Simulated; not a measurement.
Born–Oppenheimer molecular dynamics of CH₅B (7 atoms, charge 0, multiplicity 1). It starts from a relaxed structure.

Method: RKS PBE0-D4/def2-SVP.

* ensemble: NVT, Langevin thermostat
* time step: 1 fs
* steps asked: 500
* set temperature: 2000 K
* friction: 0.02 /fs
* seed: 268137

Frames 10 fs apart, positions in Å.

Velocities at 190 fs (Å/ps):

```
B 5.16 11.59 3.44
H -35.85 -29.28 -86.19
C 9.17 -24.40 -24.21
H 21.79 -4.68 10.68
H -24.27 19.23 -26.43
H -42.77 -8.77 22.64
H -10.66 15.35 -36.29
```

```xyz
7
Properties=species:S:1:pos:R:3 time_fs=190 energy_less_start_eV=1.527 T=1897
B 0.627 0.272 -0.747
H 1.728 0.506 -1.447
C -0.539 0.970 -1.609
H -1.252 0.370 -2.006
H -1.387 1.684 -0.943
H 0.028 1.494 -2.269
H 0.850 -0.406 0.116
7
Properties=species:S:1:pos:R:3 time_fs=200 energy_less_start_eV=1.294 T=2717
B 0.708 0.355 -0.882
H 1.606 0.018 -1.730
C -0.524 0.764 -1.753
H -1.084 -0.145 -2.130
H -1.266 1.577 -1.204
H -0.268 1.549 -2.630
H 0.730 -0.216 0.393
7
Properties=species:S:1:pos:R:3 time_fs=210 energy_less_start_eV=1.815 T=1845
B 0.806 0.278 -1.081
H 1.720 -0.223 -1.352
C -0.507 0.762 -1.798
H -1.005 -0.333 -2.089
H -1.403 1.098 -1.149
H -0.380 0.872 -3.004
H 0.600 0.923 0.104
7
Properties=species:S:1:pos:R:3 time_fs=220 energy_less_start_eV=0.437 T=3291
B 0.818 0.407 -1.168
H 1.585 -0.507 -1.146
C -0.575 0.539 -1.908
H -1.092 -0.554 -2.002
H -1.200 1.274 -1.371
H -0.453 0.974 -3.027
H 1.114 1.369 -0.551
7
Properties=species:S:1:pos:R:3 time_fs=230 energy_less_start_eV=2.200 T=1419
B 0.860 0.567 -1.224
H 1.168 -0.732 -1.058
C -0.601 0.335 -2.051
H -1.483 -0.484 -2.178
H -0.916 1.014 -1.405
H -0.673 1.053 -2.954
H 1.575 1.484 -1.088
7
Properties=species:S:1:pos:R:3 time_fs=240 energy_less_start_eV=1.508 T=1862
B 0.720 0.385 -1.387
H 1.352 -0.412 -0.353
C -0.631 0.401 -2.163
H -1.379 -0.595 -2.063
H -1.085 0.805 -1.195
H -0.768 1.063 -3.099
H 1.480 1.532 -1.428
7
Properties=species:S:1:pos:R:3 time_fs=250 energy_less_start_eV=1.463 T=2049
B 0.584 0.296 -1.470
H 0.885 -0.211 -0.515
C -0.736 0.406 -2.173
H -1.265 -0.612 -2.189
H -1.055 0.907 -1.047
H -1.204 1.235 -2.792
H 1.017 1.502 -1.803
7
Properties=species:S:1:pos:R:3 time_fs=260 energy_less_start_eV=0.764 T=2965
B 0.496 0.407 -1.525
H 0.703 -0.511 -0.880
C -0.946 0.367 -2.126
H -1.628 -0.374 -2.303
H -1.246 0.952 -1.135
H -1.016 1.059 -3.044
H 1.170 1.285 -1.531
7
Properties=species:S:1:pos:R:3 time_fs=270 energy_less_start_eV=1.443 T=2259
B 0.438 0.477 -1.600
H 0.950 -0.893 -1.608
C -1.187 0.385 -2.153
H -1.433 -0.544 -2.183
H -1.885 0.958 -1.479
H -1.223 0.915 -3.182
H 1.156 1.284 -1.164
7
Properties=species:S:1:pos:R:3 time_fs=280 energy_less_start_eV=1.685 T=3047
B 0.270 0.445 -1.697
H 1.212 -0.301 -2.371
C -1.278 0.389 -2.111
H -1.131 -0.554 -2.188
H -2.201 0.759 -1.618
H -1.614 0.454 -3.201
H 0.498 1.339 -0.849
7
Properties=species:S:1:pos:R:3 time_fs=290 energy_less_start_eV=1.659 T=2393
B 0.038 0.404 -1.833
H 0.769 0.245 -2.554
C -1.339 0.379 -2.136
H -1.388 -0.821 -1.919
H -1.864 0.579 -1.263
H -1.591 0.212 -3.173
H 0.281 0.551 -0.556
7
Properties=species:S:1:pos:R:3 time_fs=300 energy_less_start_eV=0.805 T=3125
B 0.029 0.377 -1.890
H 0.788 0.758 -2.710
C -1.612 0.273 -2.106
H -1.752 -0.716 -1.521
H -2.183 1.011 -1.590
H -2.133 0.484 -2.999
H 0.421 -0.306 -0.871
```

Of the whole run (500 fs, mean temperature of the second half 1867 K): A run of 0.5 ps of so small a system gives no equilibrium averages.

The run took 8 min on 1 thread of Arm Neoverse V1, with other jobs on the host, peak memory 0.09 GiB.
